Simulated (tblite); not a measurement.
Run record: tight-binding relaxation, `C#CC(=[N])C#N` [radical].

Computed with GFN2-xTB geometry optimisation, gas phase (tblite 0.8.0). Start geometry: from a force field or distance geometry. The command runs a driver script over a list of jobs; the input below is this job's line of settings and its coordinates in Å.

Command:
```bash
OMP_NUM_THREADS=1 python probes_run.py task.json out
```

Input:
```
{"job": {"kind": "relax", "xc": "GFN2-xTB", "basis": "xTB"}, "charge": 0, "multiplicity": 2}
C      1.976800    -0.100200    -0.050600
C      0.761700    -0.219200     0.004700
C     -0.651800    -0.397600     0.105500
N     -1.180800    -1.551900     0.361700
C     -1.585200     0.688600    -0.089400
N     -2.342700     1.567700    -0.246400
H      3.025400     0.017400    -0.112600
```

Output:
```
step      E/eV     max force
  0    -399.20029    3.423
  1    -398.97671   10.282
  2    -399.33105    2.543
  3    -399.32232    2.404
  4    -399.38423    1.046
  5    -399.37121    1.791
  6    -399.40250    0.356
  7    -399.40834    0.282
  8    -399.41621    0.233
  9    -399.41699    0.131
... (15 lines left out)
 25    -399.43794    0.161
 26    -399.43849    0.119
 27    -399.43879    0.059
 28    -399.43892    0.046
 29    -399.43900    0.039
 30    -399.43908    0.052
 31    -399.43917    0.048
 32    -399.43926    0.031
 33    -399.43929    0.015
 34    -399.43930    0.005
```

«max force» is the largest atomic force in eV/Å.

Question: From which step on does the largest force stay under 0.1 eV/Å, and how much energy is left to gain from there?

Answer: From step 27 (0.059 eV/Å), 0.5 meV above the end.

In short: energy lowered by 5.5 kcal/mol over 34 steps; largest atomic force 0.005 eV/Å at the end.

Question: Where do the atoms end?

Answer: 0.151 Å rms from the input after alignment:
```
atom  x, y, z in Å
C1     1.8802   -0.0328   -0.0640
C2     0.7042   -0.2515    0.0248
C3    -0.6934   -0.5328    0.1320
N4    -1.2414   -1.6110    0.3752
C5    -1.4672    0.6698   -0.0905
N6    -2.0902    1.6098   -0.2650
H7     2.9112    0.1534   -0.1396
```

On one thread of an Arm Neoverse V1 (shared host), this took 0.12 s of wall time.
Labels such as C1 count atoms from 1, the log's own numbers from 0.
